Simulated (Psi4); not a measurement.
**r2SCAN/6-31G(d) (spherical functions) run of C4H6 (1,3-butadiene)**

Aim: the vertical singlet–triplet gap of C4H6 (1,3-butadiene) at r2SCAN/6-31G* (spherical functions), from 2 runs. 

Program for the calculation: Psi4 1.11.

1 further run of the same task is left out (set aside as unsound or not needed).

## 1. Starting point

C4H6: 10 atoms, total charge 0, spin state singlet. SMILES: `C=CC=C`. The shape is that of a PBE0-D4/def2-TZVP optimisation. This is one conformer, not always the lowest.

Bond lengths: C1–C2 1.332 Å, C2–C3 1.449 Å, C3–C4 1.332 Å, C1–H5 1.085 Å, C1–H6 1.083 Å, C2–H7 1.088 Å, C3–H8 1.088 Å, C4–H9 1.085 Å, C4–H10 1.083 Å. Some angles: C1–C2–C3 124.1°, C2–C3–C4 124.1°, C1–C2–H7 119.5°, C3–C2–H7 116.4°, C2–C1–H5 121.2°, C2–C1–H6 121.7°, C2–C3–H8 116.4°, C4–C3–H8 119.5°, C3–C4–H9 121.2°, C3–C4–H10 121.7°.

## 2. Energy and gradient at r2SCAN/6-31G(d) (spherical functions)

Input file input.in:

```
memory 1600 mb

molecule {
  0 1
  C     -2.34080375     1.54428419    -2.02465257
  C     -1.04388471     0.85680182     0.02022007
  C      1.07544314    -0.87588806    -0.01927521
  C      2.37217320    -1.56374837     2.02578641
  H     -1.86081331     0.81844038    -3.88187541
  H     -3.91551253     2.84668343    -1.91126900
  H     -1.56998446     1.61609378     1.85722284
  H      1.60173186    -1.63499104    -1.85627797
  H      1.89161585    -0.83828251     3.88319821
  H      3.94688198    -2.86595864     1.91240284
  units au
  symmetry c1
}

set {
  basis                6-31G*
  puream               true
  e_convergence        1e-09
  d_convergence        1e-08
  scf_type             pk
  dft_radial_points    99
  dft_spherical_points 590
}

energy_value, wavefunction = gradient('r2scan', return_wfn=True)
oeprop(wavefunction, 'LOWDIN_CHARGES', 'DIPOLE', 'MAYER_INDICES', title='R2SCAN')
print_variables()
```

The run is started by

```bash
psi4 -i input.in -o input.out -n 1
```

input.out:

```text
[...]
  Running in c1 symmetry.
[...]
  Nuclear repulsion =  104.141005071565644
[...]
  Multiplicity = 1
[...]
  Nalpha       = 15
  Nbeta        = 15
[...]
    Number of basis functions: 68
[...]
   @RKS iter   1:  -155.56759664541855   -2.93086e-01   1.06654e-02 DIIS/ADIIS
[...]
   @RKS iter  12:  -155.87783108279260   -6.25278e-13   1.21884e-09 DIIS
[...]
    Orbital Energies [Eh]
    ---------------------
    Doubly Occupied:
       1A    -10.046275     2A    -10.046079     3A    -10.036038
       4A    -10.036025     5A     -0.770780     6A     -0.698191
       7A     -0.571457     8A     -0.518687     9A     -0.431267
      10A     -0.428252    11A     -0.356246    12A     -0.351772
      13A     -0.311270    14A     -0.297692    15A     -0.209634
[...]
  @RKS Final Energy:  -155.87783108279260
   => Energetics <=
    Nuclear Repulsion Energy =            104.1410050715656439
    One-Electron Energy =                -414.2459166937282475
    Two-Electron Energy =                 178.0314805276822767
    DFT Exchange-Correlation Energy =     -23.8043999883122659
    Empirical Dispersion Energy =           0.0000000000000000
    VV10 Nonlocal Energy =                  0.0000000000000000
    Total Energy =                       -155.8778310827925964
[...]
  -Total Gradient:
     Atom            X                  Y                   Z
    ------   -----------------  -----------------  -----------------
       1        0.005558152000    -0.003038227133     0.008173391563
       2       -0.005071170927     0.002765966872    -0.007590689864
       3        0.005022061828    -0.002735014468     0.007501712517
       4       -0.005450944279     0.002959535134    -0.008148091882
       5       -0.000427392877     0.000858416727     0.002884748088
       6        0.002371593153    -0.001873670708     0.000337450737
       7        0.000504020709    -0.000944666829    -0.002947693109
       8       -0.000509258620     0.000943917647     0.002954652319
       9        0.000405035023    -0.000839644449    -0.002828236690
      10       -0.002402136426     0.001903445118    -0.000337180889
[...]
 Multipole Moments:
 ------------------------------------------------------------------------------------
     Multipole            Electronic (a.u.)      Nuclear  (a.u.)        Total (a.u.)
 ------------------------------------------------------------------------------------
 L = 1.  Multiply by 2.5417464519 to convert [e a0] to [Debye]
 Dipole X            :          0.0001835           -0.0002081           -0.0000247
 Dipole Y            :          0.0000567           -0.0000833           -0.0000266
 Dipole Z            :         -0.0001522            0.0001249           -0.0000273
 Magnitude           :                                                    0.0000454
[...]
```

It took 37 s on 1 thread of Intel Xeon Platinum 8488C (Sapphire Rapids), shared host; peak memory 1.1 GiB.

## 3. The triplet: the energy at U-r2SCAN/6-31G(d) (spherical functions)

Input file c4h6.py:

```python
import psi4

psi4.set_memory('1600 MB')
psi4.set_num_threads(1)
psi4.set_output_file('c4h6.out', False)

m = psi4.geometry("""
0 3
C     -2.34080375     1.54428419    -2.02465257
C     -1.04388471     0.85680182     0.02022007
C      1.07544314    -0.87588806    -0.01927521
C      2.37217320    -1.56374837     2.02578641
H     -1.86081331     0.81844038    -3.88187541
H     -3.91551253     2.84668343    -1.91126900
H     -1.56998446     1.61609378     1.85722284
H      1.60173186    -1.63499104    -1.85627797
H      1.89161585    -0.83828251     3.88319821
H      3.94688198    -2.86595864     1.91240284
units au
symmetry c1
""")

psi4.set_options({
    'basis': '6-31G*',
    'reference': 'uks',
    'puream': True,
    'e_convergence': 1e-09,
    'd_convergence': 1e-08,
    'scf_type': 'pk',
    'dft_radial_points': 99,
    'dft_spherical_points': 590,
    'maxiter': 200,
})

e_tot, wfn = psi4.energy('r2scan', return_wfn=True)
print('E =', round(e_tot, 9))
```

The run is started by

```bash
python c4h6.py
```

c4h6.out:

```text
[...]
  Running in c1 symmetry.
[...]
  Nuclear repulsion =  104.141005071565644
[...]
  Multiplicity = 3
[...]
  Nalpha       = 16
  Nbeta        = 14
[...]
    Number of basis functions: 68
[...]
   @UKS iter   1:  -155.46033789530986   -1.85827e-01   1.05016e-02 ADIIS/DIIS
[...]
   @UKS iter  15:  -155.76466264021252   -4.63274e-12   8.70610e-09 DIIS
[...]
   @S^2 Observed:                2.008361393E+00
[...]
    Orbital Energies [Eh]
    ---------------------
    Alpha Occupied:
       1A    -10.044467     2A    -10.044269     3A    -10.038674
       4A    -10.038659     5A     -0.783355     6A     -0.720298
       7A     -0.579279     8A     -0.522947     9A     -0.436819
      10A     -0.432203    11A     -0.363141    12A     -0.354581
      13A     -0.327865    14A     -0.309791    15A     -0.255330
      16A     -0.090842
    Alpha Virtual:
      17A      0.031655    18A      0.109520    19A      0.124192
      20A      0.125454    21A      0.169148    22A      0.187517
      23A      0.220625    24A      0.318750    25A      0.338594
[...]
  @UKS Final Energy:  -155.76466264021252
   => Energetics <=
    Nuclear Repulsion Energy =            104.1410050715656439
    One-Electron Energy =                -414.0962817378022010
    Two-Electron Energy =                 178.0493545147723466
    DFT Exchange-Correlation Energy =     -23.8587404887483245
    Empirical Dispersion Energy =           0.0000000000000000
    VV10 Nonlocal Energy =                  0.0000000000000000
    Total Energy =                       -155.7646626402125207
[...]
 Multipole Moments:
 ------------------------------------------------------------------------------------
     Multipole            Electronic (a.u.)      Nuclear  (a.u.)        Total (a.u.)
 ------------------------------------------------------------------------------------
 L = 1.  Multiply by 2.5417464519 to convert [e a0] to [Debye]
 Dipole X            :          0.0002392           -0.0002081            0.0000311
 Dipole Y            :          0.0000141           -0.0000833           -0.0000692
 Dipole Z            :         -0.0001247            0.0001249            0.0000002
 Magnitude           :                                                    0.0000758
[...]
```

Standard output:

```text
E = -155.76466264
```

It took 56 s on 1 thread of Intel Xeon Platinum 8488C (Sapphire Rapids), shared host; peak memory 1.1 GiB.

## 4. Outcome

At r2SCAN/6-31G* (spherical functions):

| quantity | value |
| --- | --- |
| singlet: total energy | -155.87783 Eh |
| singlet: dipole moment | 0.00 D |
| singlet: HOMO energy | -5.70 eV |
| singlet: LUMO energy | -1.27 eV |
| singlet: HOMO–LUMO gap | 4.44 eV |
| singlet: largest force on an atom | 0.532 eV/Å |
| triplet: total energy | -155.76466 Eh |
| triplet: dipole moment | 0.00 D |
| triplet: HOMO energy (highest over α and β) | -2.47 eV |
| triplet: ⟨S²⟩ | 2.008 |
| vertical energy of the triplet above the singlet | 3.079 eV |

**Reading.** At this shape the triplet lies 3.08 eV (71 kcal/mol) above the singlet. The largest force (singlet) is 0.53 eV/Å: the shape isn't a stationary point for this species at this level.
